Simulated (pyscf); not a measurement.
Elementary routes open to HS–GeH₃ in the gas phase (singlet surface):
A. H₂S + germylene (GeH₂) [singlet] (Ge–S, Ge–H broken; H–S formed)
B. S=GeH₂ + hydrogen (H₂) (H–S, Ge–H broken; H–H formed)

Single points on ωB97X-D3(BJ)/def2-SVP structures (PySCF, gas phase).

Q: Rank the routes by free-energy barrier at 298 K, lowest first, for ωB97M-D3(BJ)/def2-TZVP energies (ideal gas, 1 atm, RRHO with modes under 100 cm⁻¹ raised to 100, one conformer, R ln 2 for chiral ones without a mode under 150 cm⁻¹).

A: A (51.2 kcal/mol), B (59.9 kcal/mol)

Route A is the fastest of these, ahead of the next by 8.7 kcal/mol. The most stable products are those of B (ΔG = +23.1 kcal/mol), whose barrier is 8.7 kcal/mol higher: the kinetic and the thermodynamic product differ. At 1200 K A is still the fastest. A: On the product side the descent ends in an adduct with a Ge–S contact, 18.2 kcal/mol under the separated species and 21.0 kcal/mol under the saddle at ωB97X-D3(BJ)/def2-TZVP. Only these routes are compared; each barrier is that of the saddle found, and lower ones may exist. Elements up to Kr have no core potential and no relativistic terms here.
